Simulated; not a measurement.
1,1-elimination

Start structure (AlNH3Cl, singlet), relaxed at PBE0-D4/def2-TZVP:

```xyz
6
angstrom
Al -0.3074 -0.3449 -0.6211
N 0.5519 0.3299 0.7536
H 0.3455 -1.4204 -1.5607
Cl -2.2596 0.3391 -0.9742
H 1.4902 0.0763 1.0171
H 0.1794 1.0200 1.3853
```

The step: AlNH₃Cl ([NH2][AlH][Cl]) → AlCl + NH₃ (still joined by a long Al–N bond); bonds formed: N2–H3; bonds broken: Al1–H3; bonds weakened to dative contacts: Al1–N2. Program: an electronic-structure code. Basis: def2-TZVPP and def2-QZVPP. Cores are frozen in the correlated methods. Extrapolation: Hartree–Fock as exp(−7.88 √X), correlation as X^−2.97. Energies below are by CCSD(T) at an estimated basis limit (MP2 extrapolated from triple and quadruple zeta, plus CCSD(T) − MP2 in triple zeta).

Q: What are the electronic barrier and the energy of the step, from the start structure to the end structure? (Judge from chemistry; the value comes from the calculation.)

A: By the calculation: Barrier 2.970 eV; step energy 1.068 eV (uphill); reverse barrier, their difference, 1.901 eV. Barrier and step energy count from the start structure, the reverse barrier from the end structure.

The saddle point: One imaginary mode of 1412i cm⁻¹.
```tsv
pair	start (Å)	saddle (Å)	end (Å)
N2–H3	2.91	1.50	1.02
Al1–N2	1.76	1.88	2.26
Al1–H3	1.57	1.70	2.81
```

Zero-point energy (harmonic, PBE0-D4): ZPE is 0.929 eV at the start and 0.872 eV at the saddle, so the barrier goes from 2.970 to 2.912 eV.

First-order rate constant out of the start structure at 698 K by transition-state theory, with harmonic vibrational free energies alone and no tunnelling: ΔA‡ = 2.932 eV, so k = (kB T/h) exp(−ΔA‡/kB T) ≈ 10^-8 s⁻¹ (an order of magnitude at best: rotation, the number of equivalent paths and anharmonicity are left out).

T1 diagnostic: at most 0.016. The restricted Hartree–Fock reference is unstable towards an unrestricted one at one or more of these structures. A large double-excitation amplitude points to some diradical character; no triplet was computed. The end structure is not quite a true minimum (one mode of 56i cm⁻¹).

Labels in which every atom is bracketed show which atoms are joined, not bond orders.

For scale, one of the runs: CCSD(T)/def2-TZVPP, 157 basis functions, launched by `dft run in.yaml --threads 2 --pin off --events-out ev --progress --plain --max-ram 4352MiB`. Hardware: 2 CPU threads of an Arm Neoverse V2, shared host. Wall time 13 s; peak host memory 1 GiB.
